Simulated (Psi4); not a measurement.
**USVWN5/cc-pVTZ run of PH2 (SMILES [PH2])**

Aim: the energy change on altering one bond length of PH2 at USVWN5/cc-pVTZ, from 2 runs. 

The calculation is run with Psi4 1.11.

1 further run of the same task is left out (set aside as unsound or not needed).

## Step 1: The structure to begin with

The species is PH2 (3 atoms), meant as a doublet with charge 0. As SMILES, `[PH2]`. The shape is that of a PBE0-D4/def2-TZVP optimisation.

Bond lengths: P1–H2 1.424 Å, P1–H3 1.424 Å. Angles: H2–P1–H3 91.5°.

## Step 2: Energy and gradient at USVWN5/cc-pVTZ

File calc.py:

```python
import psi4

psi4.set_memory(2200000000)
psi4.set_num_threads(1)
psi4.set_output_file('output.dat', False)

m = psi4.geometry("""
0 2
P      0.99348572    -0.58462457     0.48794618
H      0.21663820     1.98702812     0.33400909
H     -1.21012392    -1.40240355    -0.82197417
units bohr
symmetry c1
no_reorient
no_com
""")

psi4.set_options({
    'basis': 'cc-pVTZ',
    'reference': 'uks',
    'puream': True,
    'e_convergence': 1e-09,
    'd_convergence': 1e-08,
    'scf_type': 'pk',
    'dft_radial_points': 99,
    'dft_spherical_points': 590,
    'maxiter': 100,
})

result, w = psi4.gradient("scf", dft_functional={"name": "SVWN5", "x_functionals": {"LDA_X": {}}, "c_functionals": {"LDA_C_VWN": {}}}, molecule=m, return_wfn=True)
psi4.oeprop(w, "QUADRUPOLE", "MAYER_INDICES", "LOWDIN_CHARGES", title="SCF")
print('gradient / Eh bohr^-1')
print(result.np.round(6))
print(f'energy = {w.energy():.10f} Eh')
for k, v in sorted(psi4.core.scalar_variables().items()):
    print(f'{k:45s} {v:18.10f}')
```

Started as:

```
$ python calc.py
```

output.dat:

```text
Psi4 1.11 release

gradient() will perform analytic gradient computation.

   => Loading Basis Set <=

    Name: CC-PVTZ
    Role: ORBITAL
    Keyword: BASIS

         ---------------------------------------------------------
                                   SCF
                              UKS Reference
                        1 Threads,   2098 MiB Core
         ---------------------------------------------------------

  ==> Geometry <==

    Molecular point group: c1
    Full point group: C1

    Geometry (in Bohr), charge = 0, multiplicity = 2:

       Center              X                  Y                   Z               Mass
    ------------   -----------------  -----------------  -----------------  -----------------
         P            0.993485720000    -0.584624570000     0.487946180000    30.973761998420
         H            0.216638200000     1.987028120000     0.334009090000     1.007825032230
         H           -1.210123920000    -1.402403550000    -0.821974170000     1.007825032230

  Running in c1 symmetry.

  Rotational constants: A =      8.03923  B =      1.22054  C =      1.05966 [cm^-1]
  Rotational constants: A = 241010.12882  B =  36590.92257  C =  31767.82983 [MHz]
  Nuclear repulsion =   11.408385686419805

  Charge       = 0
  Multiplicity = 2
  Electrons    = 17
  Nalpha       = 9
  Nbeta        = 8

  ==> Algorithm <==

  SCF Algorithm Type is PK.
  DIIS enabled.
  MOM disabled.
  Fractional occupation disabled.
  Guess Type is SAD.
  Energy threshold   = 1.00e-09
  Density threshold  = 1.00e-08
  Integral threshold = 1.00e-12

  ==> Primary Basis <==

  Basis Set: CC-PVTZ
    Blend: CC-PVTZ
    Number of shells: 24
    Number of basis functions: 62
    Number of Cartesian functions: 69
    Spherical Harmonics?: true
    Max angular momentum: 3

  ==> DFT Potential <==

   => LibXC <=

    Version 7.1.2

   => Composite Functional: SVWN5 <=

    Slater exchange
    Vosko, Wilk & Nusair (VWN5)

    Deriv               =              1
    GGA                 =          FALSE
    Meta                =          FALSE

    Exchange Hybrid     =          FALSE
    MP2 Hybrid          =          FALSE

   => Exchange Functionals <=

    1.0000         XC_LDA_X

   => Correlation Functionals <=

    1.0000     XC_LDA_C_VWN

   => LibXC Density Thresholds  <==

    XC_LDA_C_VWN:  1.00E-15
    XC_LDA_X:  1.00E-15

   => Molecular Quadrature <=

    Radial Scheme          =       TREUTLER
    Pruning Scheme         =           NONE
    Nuclear Scheme         =       TREUTLER

    Blocking Scheme        =         OCTREE
    BS radius alpha        =              1
    Pruning alpha          =              1
    Radial Points          =             99
    Spherical Points       =            590
    Total Points           =         167700
    Total Blocks           =           1285
    Max Points             =            256
    Max Functions          =             62
    Weights Tolerance      =       1.00E-15

  ==> Integral Setup <==

  Using in-core PK algorithm.
   Calculation information:
      Number of atoms:                   3
      Number of AO shells:              24
      Number of primitives:             76
      Number of atomic orbitals:        69
      Number of basis functions:        62

      Integral cutoff                 1.00e-12
      Number of threads:                 1

  Performing in-core PK
  Using 3816162 doubles for integral storage.
  We computed 45150 shell quartets total.
  Whereas there are 45150 unique shell quartets.

  ==> DiskJK: Disk-Based J/K Matrices <==

    J tasked:                  Yes
    K tasked:                   No
    wK tasked:                  No
    Memory [MiB]:             1498
    Schwarz Cutoff:          1E-12

  Cached 100.0% of DFT collocation blocks in 0.073 [GiB].

  Minimum eigenvalue in the overlap matrix is 3.5382712729E-03.
  Reciprocal condition number of the overlap matrix is 7.7098276478E-04.
    Using symmetric orthogonalization.

  ==> Pre-Iterations <==

  SCF Guess: Superposition of Atomic Densities via on-the-fly atomic UHF (no occupation information).

   -------------------------
    Irrep   Nso     Nmo
   -------------------------
     A         62      62
   -------------------------
    Total      62      62
   -------------------------

  ==> Iterations <==

                        Total Energy        Delta E     RMS |[F,P]|

   @UKS iter SAD:  -340.97365904746960   -3.40974e+02   0.00000e+00
   @UKS iter   1:  -341.16616732285433   -1.92508e-01   5.61571e-03 ADIIS/DIIS
   @UKS iter   2:  -341.17771155337340   -1.15442e-02   4.97788e-03 ADIIS/DIIS
   @UKS iter   3:  -341.22569381998738   -4.79823e-02   5.05899e-04 ADIIS/DIIS
   @UKS iter   4:  -341.22641644001953   -7.22620e-04   1.61919e-04 ADIIS/DIIS
   @UKS iter   5:  -341.22650244620144   -8.60062e-05   1.89623e-05 DIIS
   @UKS iter   6:  -341.22650343660854   -9.90407e-07   1.39639e-06 DIIS
   @UKS iter   7:  -341.22650344582269   -9.21415e-09   2.13954e-07 DIIS
   @UKS iter   8:  -341.22650344604864   -2.25953e-10   5.53884e-08 DIIS
   @UKS iter   9:  -341.22650344606149   -1.28466e-11   1.05690e-08 DIIS
   @UKS iter  10:  -341.22650344606177   -2.84217e-13   1.78721e-09 DIIS
  Energy and wave function converged.

  ==> Post-Iterations <==

   Electrons on quadrature grid:
      Nalpha   =    9.0000000473 ; deviation = 4.728e-08
      Nbeta    =    8.0000000487 ; deviation = 4.874e-08
      Ntotal   =   17.0000000960 ; deviation = 9.602e-08

   @Spin Contamination Metric:   2.353436476E-03
   @S^2 Expected:                7.500000000E-01
   @S^2 Observed:                7.523534365E-01
   @S   Expected:                5.000000000E-01
   @S   Observed:                5.000000000E-01

    Orbital Energies [Eh]
    ---------------------

    Alpha Occupied:

       1A    -76.033377     2A     -6.291017     3A     -4.544551
       4A     -4.539424     5A     -4.536128     6A     -0.580096
       7A     -0.350760     8A     -0.279394     9A     -0.218552

    Alpha Virtual:

      10A     -0.010678    11A      0.005412    12A      0.151613
      13A      0.162307    14A      0.205725    15A      0.210072
      16A      0.218072    17A      0.233710    18A      0.240087
      19A      0.321568    20A      0.376948    21A      0.463352
      22A      0.535138    23A      0.722229    24A      0.759198
      25A      0.789458    26A      0.835895    27A      0.992847
      28A      1.054965    29A      1.154132    30A      1.159743
      31A      1.160592    32A      1.246355    33A      1.315716
      34A      1.381368    35A      1.444848    36A      1.446510
      37A      1.462592    38A      1.540810    39A      1.592672
      40A      1.637290    41A      1.806561    42A      1.962369
      43A      2.263995    44A      2.407134    45A      2.550160
      46A      3.103575    47A      3.155293    48A      3.159579
      49A      3.286312    50A      3.396289    51A      3.461141
      52A      3.480450    53A      3.499546    54A      3.605764
      55A      3.843023    56A      3.861150    57A      3.882423
      58A      4.005350    59A      4.045153    60A      4.091159
      61A      4.617495    62A      5.171500

    Beta Occupied:

       1A    -76.029481     2A     -6.286154     3A     -4.535793
       4A     -4.534038     5A     -4.532596     6A     -0.557815
       7A     -0.342284     8A     -0.265215

    Beta Virtual:

       9A     -0.169516    10A     -0.002996    11A      0.015588
      12A      0.167371    13A      0.176790    14A      0.216278
      15A      0.242114    16A      0.249306    17A      0.253588
      18A      0.264628    19A      0.328902    20A      0.390355
      21A      0.482617    22A      0.544801    23A      0.735757
      24A      0.764814    25A      0.809367    26A      0.845577
      27A      1.003172    28A      1.081623    29A      1.172519
      30A      1.188742    31A      1.195138    32A      1.276033
      33A      1.339477    34A      1.413763    35A      1.452680
      36A      1.478052    37A      1.507040    38A      1.569140
      39A      1.604014    40A      1.646379    41A      1.844582
      42A      1.973326    43A      2.274036    44A      2.411035
      45A      2.553836    46A      3.105941    47A      3.157333
      48A      3.163905    49A      3.290324    50A      3.404836
      51A      3.461800    52A      3.486339    53A      3.505885
      54A      3.604743    55A      3.848303    56A      3.859865
      57A      3.887483    58A      4.009097    59A      4.047188
      60A      4.093801    61A      4.619762    62A      5.180898

    Final Occupation by Irrep:
              A
    DOCC [     8 ]
    SOCC [     1 ]
    NA   [     9 ]
    NB   [     8 ]

  @UKS Final Energy:  -341.22650344606177

   => Energetics <=

    Nuclear Repulsion Energy =             11.4083856864198054
    One-Electron Energy =                -495.4751176165676725
    Two-Electron Energy =                 165.4316045670032906
    DFT Exchange-Correlation Energy =     -22.5913760829172325
    Empirical Dispersion Energy =           0.0000000000000000
    VV10 Nonlocal Energy =                  0.0000000000000000
    Total Energy =                       -341.2265034460617699

  UHF NO Occupations:
  HONO-2 :    7  A 1.9997513
  HONO-1 :    8  A 1.9992222
  HONO-0 :    9  A 1.0000000
  LUNO+0 :   10  A 0.0007778
  LUNO+1 :   11  A 0.0002487
  LUNO+2 :   12  A 0.0001498
  LUNO+3 :   13  A 0.0000006

Computation Completed

Properties will be evaluated at   0.000000,   0.000000,   0.000000 [a0]

Properties computed using the SCF density matrix

 Multipole Moments:

 ------------------------------------------------------------------------------------
     Multipole            Electronic (a.u.)      Nuclear  (a.u.)        Total (a.u.)
 ------------------------------------------------------------------------------------

 L = 1.  Multiply by 2.5417464519 to convert [e a0] to [Debye]
 Dipole X            :        -14.1233862           13.9088001           -0.2145861
 Dipole Y            :          8.3110178           -8.1847440            0.1262738
 Dipole Z            :         -6.9366221            6.8312276           -0.1053945
 Magnitude           :                                                    0.2703706

 ------------------------------------------------------------------------------------

	total time  =          3 seconds =       0.05 minutes

         ------------------------------------------------------------
                                   SCF GRAD
         ------------------------------------------------------------

  ==> Geometry <==

    Molecular point group: c1
    Full point group: C1

    Geometry (in Bohr), charge = 0, multiplicity = 2:

       Center              X                  Y                   Z               Mass
    ------------   -----------------  -----------------  -----------------  -----------------
         P            0.993485720000    -0.584624570000     0.487946180000    30.973761998420
         H            0.216638200000     1.987028120000     0.334009090000     1.007825032230
         H           -1.210123920000    -1.402403550000    -0.821974170000     1.007825032230

  Nuclear repulsion =   11.408385686419805

  ==> Basis Set <==

  Basis Set: CC-PVTZ
    Blend: CC-PVTZ
    Number of shells: 24
    Number of basis functions: 62
    Number of Cartesian functions: 69
    Spherical Harmonics?: true
    Max angular momentum: 3

  ==> DirectJKGrad: Integral-Direct SCF Gradients <==

    Gradient:                    1
    J tasked:                  Yes
    K tasked:                   No
    wK tasked:                  No
    Integrals threads:           1
    Schwarz Cutoff:          1E-12

  ==> DFT Potential <==

   => LibXC <=

    Version 7.1.2

   => Composite Functional: SVWN5 <=

    Slater exchange
    Vosko, Wilk & Nusair (VWN5)

    Deriv               =              1
    GGA                 =          FALSE
    Meta                =          FALSE

    Exchange Hybrid     =          FALSE
    MP2 Hybrid          =          FALSE

   => Exchange Functionals <=

    1.0000         XC_LDA_X

   => Correlation Functionals <=

    1.0000     XC_LDA_C_VWN

   => LibXC Density Thresholds  <==

    XC_LDA_C_VWN:  1.00E-15
    XC_LDA_X:  1.00E-15

   => Molecular Quadrature <=

    Radial Scheme          =       TREUTLER
    Pruning Scheme         =           NONE
    Nuclear Scheme         =       TREUTLER

    Blocking Scheme        =         OCTREE
    BS radius alpha        =              1
    Pruning alpha          =              1
    Radial Points          =             99
    Spherical Points       =            590
    Total Points           =         167700
    Total Blocks           =           1285
    Max Points             =            256
    Max Functions          =             62
    Weights Tolerance      =       1.00E-15

  -Total Gradient:
     Atom            X                  Y                   Z
    ------   -----------------  -----------------  -----------------
       1       -0.007195099057     0.004232834698    -0.003534014022
       2        0.002368875135    -0.005034256785     0.000771626314
       3        0.004826372965     0.000801334384     0.002762460910

	total time  =          2 seconds =       0.03 minutes

Properties will be evaluated at   0.000000,   0.000000,   0.000000 [a0]

Properties computed using the SCF density matrix

 Multipole Moments:

 ------------------------------------------------------------------------------------
     Multipole            Electronic (a.u.)      Nuclear  (a.u.)        Total (a.u.)
 ------------------------------------------------------------------------------------

 L = 1.  Multiply by 2.5417464519 to convert [e a0] to [Debye]
 Dipole X            :        -14.1233862           13.9088001           -0.2145861
 Dipole Y            :          8.3110178           -8.1847440            0.1262738
 Dipole Z            :         -6.9366221            6.8312276           -0.1053945
 Magnitude           :                                                    0.2703706

 L = 2.  Multiply by 1.3450342976 to convert [e a0^2] to [Debye ang]
 Quadrupole XX       :        -27.9622428           16.3165401          -11.6457027
 Quadrupole XY       :          7.1340057           -6.5846942            0.5493115
 Quadrupole XZ       :         -8.4700487            8.3385632           -0.1314855
 Quadrupole YY       :        -21.8426016           11.0418048          -10.8007968
 Quadrupole YZ       :          2.8210894           -2.4625549            0.3585344
 Quadrupole ZZ       :        -15.6948262            4.3585757          -11.3362505
 Traceless XX        :         -6.1290193            5.7442333           -0.3847860
 Traceless YY        :         -0.0093780            0.4694979            0.4601199
 Traceless ZZ        :          6.1383973           -6.2137312           -0.0753338

 ------------------------------------------------------------------------------------
  Lowdin Charges: (a.u.)
   Center  Symbol    Alpha    Beta     Spin     Total
       1     P     7.85650  6.90175  0.95475  0.24175
       2     H     0.57175  0.54912  0.02262 -0.12087
       3     H     0.57175  0.54913  0.02262 -0.12087

  Total alpha =  9.00000, Total beta =  8.00000, Total charge =  0.00000

  Mayer Bond Indices:

  Total Bond Index:
  Irrep: 1 Size: 3 x 3

                 1                   2                   3

    1     0.00000000000000     0.98415130307873     0.98415114160920
    2     0.98415130307873     0.00000000000000     0.00708475395216
    3     0.98415114160920     0.00708475395216     0.00000000000000

  Alpha Contribution:
  Irrep: 1 Size: 3 x 3

                 1                   2                   3

    1     0.00000000000000     0.49793135215323     0.49793130324340
    2     0.49793135215323     0.00000000000000     0.00323057776372
    3     0.49793130324340     0.00323057776372     0.00000000000000

  Beta Contribution:
  Irrep: 1 Size: 3 x 3

                 1                   2                   3

    1     0.00000000000000     0.48621995092549     0.48621983836580
    2     0.48621995092549     0.00000000000000     0.00385417618844
    3     0.48621983836580     0.00385417618844     0.00000000000000

  Atomic Valences:

 #  #
 Irrep: 1
      1:    1.968302444687922
      2:    0.991236057030889
      3:    0.991235895561356
```

Standard output:

```text
gradient / Eh bohr^-1
[[-0.007195  0.004233 -0.003534]
 [ 0.002369 -0.005034  0.000772]
 [ 0.004826  0.000801  0.002762]]
energy = -341.2265034461 Eh
CURRENT ENERGY                                   -341.2265034461
CURRENT REFERENCE ENERGY                         -341.2265034461
DD SOLVATION ENERGY                                 0.0000000000
DFT FUNCTIONAL TOTAL ENERGY                      -341.2265034461
DFT TOTAL ENERGY                                 -341.2265034461
DFT VV10 ENERGY                                     0.0000000000
DFT XC ENERGY                                     -22.5913760829
GRID ELECTRONS ALPHA                                9.0000000473
GRID ELECTRONS BETA                                 8.0000000487
GRID ELECTRONS TOTAL                               17.0000000960
NUCLEAR REPULSION ENERGY                           11.4083856864
ONE-ELECTRON ENERGY                              -495.4751176166
PCM POLARIZATION ENERGY                             0.0000000000
PE ENERGY                                           0.0000000000
SCF ITERATION ENERGY                             -341.2265034461
SCF ITERATIONS                                     10.0000000000
SCF TOTAL ENERGY                                 -341.2265034461
TWO-ELECTRON ENERGY                               165.4316045670
XC GRID RADIAL POINTS                              99.0000000000
XC GRID SPHERICAL POINTS                          590.0000000000
XC GRID TOTAL POINTS                           167700.0000000000
```

It took 5.7 s on 1 thread of AMD EPYC 9R45 (Zen 5), shared host; peak memory 0.5 GiB.

[end of part 1 of 2]
